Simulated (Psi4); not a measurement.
**C3H4O (SMILES CC=C=O): SVWN5/cc-pVDZ**

Aim: the vertical ionisation energy of C3H4O at SVWN5/cc-pVDZ, from 2 runs. 

The calculation is run with Psi4 1.11.

2 further runs of the same task are left out: 2 set aside as unsound or not needed.

### 1 The molecule

C3H4O: 8 atoms, total charge 0, spin state singlet. SMILES: `CC=C=O`. The shape is that of a PBE0-D4/def2-TZVP optimisation.

Bond lengths: C1–C2 1.502 Å, C2–C3 1.308 Å, C3–O4 1.160 Å, C1–H5 1.093 Å, C1–H6 1.093 Å, C1–H7 1.090 Å, C2–H8 1.084 Å. Angles: C1–C2–C3 123.5°, C2–C3–O4 179.9°, C1–C2–H8 121.0°, C3–C2–H8 115.6°, C2–C1–H5 111.1°, C2–C1–H6 111.1°, C2–C1–H7 111.3°, H5–C1–H6 107.9°, H5–C1–H7 107.7°, H6–C1–H7 107.7°.

### 2 The energy at SVWN5/cc-pVDZ

input.dat reads:

```
memory 2.2 GB

molecule {
  0 1
  C
  C 1 1.501899
  C 2 1.307658 1 123.45713
  O 3 1.160251 1 149.47735 2 -179.99146
  H 1 1.093176 2 111.08855 3 119.80349
  H 1 1.093163 5 107.86587 2 -121.95392
  H 1 1.090499 6 107.68195 5 115.96184
  H 2 1.083876 3 115.58233 1 179.97695
  symmetry c1
}

set globals {
  basis                cc-pVDZ
  reference            rks
  puream               true
  e_convergence        1e-09
  d_convergence        1e-08
  scf_type             pk
  dft_radial_points    99
  dft_spherical_points 590
}

result, w = energy("scf", dft_functional={"name": "SVWN5", "x_functionals": {"LDA_X": {}}, "c_functionals": {"LDA_C_VWN": {}}}, return_wfn=True)
oeprop(w, "LOWDIN_CHARGES", "QUADRUPOLE", "MULLIKEN_CHARGES", title="SCF")
print_variables()
```

Run with:

```console
$ psi4 input.dat output.dat -n 1
```

output.dat:

```text
[...]
  Running in c1 symmetry.
[...]
  Nuclear repulsion =  102.657266659836068
[...]
  Multiplicity = 1
[...]
  Nalpha       = 15
  Nbeta        = 15
[...]
    Number of basis functions: 76
[...]
   @RKS iter   1:  -189.86653126454115    7.39445e-03   1.16495e-02 DIIS/ADIIS
[...]
   @RKS iter  12:  -190.29207323346722   -7.38964e-12   6.58670e-09 DIIS
[...]
    Orbital Energies [Eh]
    ---------------------
    Doubly Occupied:
       1A    -18.665287     2A     -9.886256     3A     -9.792156
       4A     -9.788274     5A     -1.015636     6A     -0.723336
       7A     -0.615206     8A     -0.469348     9A     -0.439964
      10A     -0.411138    11A     -0.400064    12A     -0.365400
      13A     -0.357522    14A     -0.335745    15A     -0.192137
[...]
  @RKS Final Energy:  -190.29207323346722
   => Energetics <=
    Nuclear Repulsion Energy =            102.6572666598360684
    One-Electron Energy =                -462.1359654181962924
    Two-Electron Energy =                 193.8372739794695292
    DFT Exchange-Correlation Energy =     -24.6506484545765296
    Empirical Dispersion Energy =           0.0000000000000000
    VV10 Nonlocal Energy =                  0.0000000000000000
    Total Energy =                       -190.2920732334672209
[...]
 Multipole Moments:
 ------------------------------------------------------------------------------------
     Multipole            Electronic (a.u.)      Nuclear  (a.u.)        Total (a.u.)
 ------------------------------------------------------------------------------------
 L = 1.  Multiply by 2.5417464519 to convert [e a0] to [Debye]
 Dipole X            :          0.0001367           -0.0002775           -0.0001407
 Dipole Y            :         -3.4163325            3.8869885            0.4706560
 Dipole Z            :          4.8864618           -5.2846198           -0.3981580
 Magnitude           :                                                    0.6164795
 L = 2.  Multiply by 1.3450342976 to convert [e a0^2] to [Debye ang]
 Quadrupole XX       :        -23.9250374            5.5767166          -18.3483209
 Quadrupole XY       :          0.0048265           -0.0053088           -0.0004823
[...]
  Mulliken Charges: (a.u.)
   Center  Symbol    Alpha    Beta     Spin     Total
       1     C     3.05117  3.05117  0.00000 -0.10234
       2     C     3.12605  3.12605  0.00000 -0.25211
       3     C     2.95471  2.95471  0.00000  0.09059
       4     O     4.02306  4.02306  0.00000 -0.04612
       5     H     0.45810  0.45810  0.00000  0.08381
       6     H     0.45812  0.45812  0.00000  0.08376
       7     H     0.46753  0.46753  0.00000  0.06494
       8     H     0.46127  0.46127  0.00000  0.07746
   Total alpha = 15.00000, Total beta = 15.00000, Total charge = -0.00000
[...]
```

It took 7.8 s on 1 thread of Intel Xeon 6975P-C (Granite Rapids), shared host; peak memory 0.54 GiB.

### 3 The doublet cation: energy and gradient at USVWN5/cc-pVDZ

job.in reads:

```
memory 2200 MB

molecule {
  1 2
  C     -0.527260     0.797080    -0.183660
  C     -0.086970    -0.563690     0.274760
  C      1.122630    -1.027770     0.097370
  O      2.196540    -1.437400    -0.061070
  H     -1.351730     0.723880    -0.897750
  H     -0.866500     1.405090     0.659100
  H      0.287360     1.332930    -0.671970
  H     -0.774070    -1.230150     0.783200
  units angstrom
  symmetry c1
  no_reorient
  no_com
}

set {
  basis cc-pVDZ
  reference uks
  puream true
  e_convergence 1e-09
  d_convergence 1e-08
  scf_type pk
  dft_radial_points 99
  dft_spherical_points 590
  maxiter 100
}

e_tot, wfn = gradient('scf', dft_functional={"name": "SVWN5", "x_functionals": {"LDA_X": {}}, "c_functionals": {"LDA_C_VWN": {}}}, return_wfn=True)
```

Run with:

```console
$ psi4 -n 1 job.in job.out
```

job.out:

```text
[...]
  Running in c1 symmetry.
[...]
  Nuclear repulsion =  102.657274662979461
[...]
  Multiplicity = 2
[...]
  Nalpha       = 15
  Nbeta        = 14
[...]
    Number of basis functions: 76
[...]
   @UKS iter   1:  -189.71389418016378    1.60032e-01   8.92682e-03 ADIIS/DIIS
[...]
   @UKS iter  14:  -189.96271528488279   -1.22213e-12   4.77478e-09 DIIS
[...]
   @S^2 Observed:                7.516924148E-01
[...]
    Orbital Energies [Eh]
    ---------------------
    Alpha Occupied:
       1A    -18.980879     2A    -10.190868     3A    -10.117912
       4A    -10.032968     5A     -1.313140     6A     -1.028362
       7A     -0.881132     8A     -0.749496     9A     -0.722035
      10A     -0.697910    11A     -0.686085    12A     -0.627515
      13A     -0.618449    14A     -0.576392    15A     -0.498672
    Alpha Virtual:
      16A     -0.348796    17A     -0.262325    18A     -0.172763
      19A     -0.128722    20A     -0.121188    21A     -0.087949
      22A     -0.049783    23A     -0.033098    24A      0.036133
      25A      0.129409    26A      0.171004    27A      0.174746
[...]
  @UKS Final Energy:  -189.96271528488279
   => Energetics <=
    Nuclear Repulsion Energy =            102.6572746629794608
    One-Electron Energy =                -453.8266285352400473
    Two-Electron Energy =                 185.4948472052379316
    DFT Exchange-Correlation Energy =     -24.2882086178601675
    Empirical Dispersion Energy =           0.0000000000000000
    VV10 Nonlocal Energy =                  0.0000000000000000
    Total Energy =                       -189.9627152848827905
[...]
 Multipole Moments:
 ------------------------------------------------------------------------------------
     Multipole            Electronic (a.u.)      Nuclear  (a.u.)        Total (a.u.)
 ------------------------------------------------------------------------------------
 L = 1.  Multiply by 2.5417464519 to convert [e a0] to [Debye]
 Dipole X            :        -33.6789382           33.8596970            0.1807588
 Dipole Y            :         25.9273269          -26.5199062           -0.5925794
 Dipole Z            :         -0.7703496            0.9729066            0.2025570
 Magnitude           :                                                    0.6518078
[...]
  -Total Gradient:
     Atom            X                  Y                   Z
    ------   -----------------  -----------------  -----------------
       1       -0.029416392769     0.027072585583    -0.002790589658
       2        0.056855479221    -0.053479665034     0.005596836105
       3       -0.085724948461     0.031391100941     0.013216027981
       4        0.026169529524    -0.009877541770    -0.003905974024
       5        0.016990619652     0.004117021849     0.006947885855
       6        0.010215024393    -0.005392163487    -0.014822467169
       7       -0.009258269565    -0.006025814675     0.005565620052
       8        0.014167106334     0.012188799233    -0.009804260412
[...]
```

Wall time 17 s (1 thread of Intel Xeon 6975P-C (Granite Rapids), shared host); peak memory 0.53 GiB.

### 4 What came out

Level: SVWN5/cc-pVDZ.

| quantity | value |
| --- | --- |
| singlet C3H4O: total energy | -190.29207 Eh |
| singlet C3H4O: dipole moment | 1.57 D |
| singlet C3H4O: HOMO energy | -5.23 eV |
| singlet C3H4O: LUMO energy | -1.90 eV |
| singlet C3H4O: HOMO–LUMO gap | 3.33 eV |
| doublet cation: total energy | -189.96272 Eh |
| doublet cation: HOMO energy (highest over α and β) | -13.57 eV |
| doublet cation: LUMO energy (lowest over α and β) | -12.67 eV |
| doublet cation: ⟨S²⟩ | 0.752 |
| doublet cation: largest force on an atom | 4.743 eV/Å |
| vertical ionisation energy (to the doublet cation) | 8.962 eV |

The vertical ionisation energy comes to 8.96 eV (865 kJ/mol). The negative HOMO energy of the first species, 5.23 eV, lies 3.73 eV below that difference. Mulliken charges (singlet C3H4O) run from -0.25 on C2 to +0.09 on C3; they depend strongly on the basis.
